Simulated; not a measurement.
The gradient vanishes at this geometry of S4 (point group D4h).

```xyz
4

S      1.5129     0.0000     0.0000
S      0.0000     1.5129     0.0000
S     -1.5129     0.0000     0.0000
S      0.0000    -1.5129     0.0000
```
Charge 0, spin multiplicity 1.

Question: Is this stationary point a minimum or a saddle point for B3LYP (VWN5)-D3(BJ)/def2-TZVP, restricted? Give the evidence from the Hessian.

Answer: First-order saddle, 157i cm⁻¹. Vibrational wavenumbers (cm⁻¹): 157i, 268, 468, 468, 482, 519. The lowest imaginary mode moves mainly S1, S2, S3, S4. Stepping along it and relaxing lowers the energy by 6.46 kcal/mol: the network is kept, and the end is three-dimensional, 4 bonds (4 S with 2 neighbours), SMILES S1SSS1 (that point against this one: another conformation, S–S–S–S torsions 33° against 0°), and the point group is then D2d (minimum). The finite-difference Hessian keeps the D3 coordination weights fixed. Another start of this set ends 18.7 kcal/mol lower than the final point (S=[S][S]=S; C2v). The multiplicity was held at 1; other spin states were not compared, and one may lie lower.
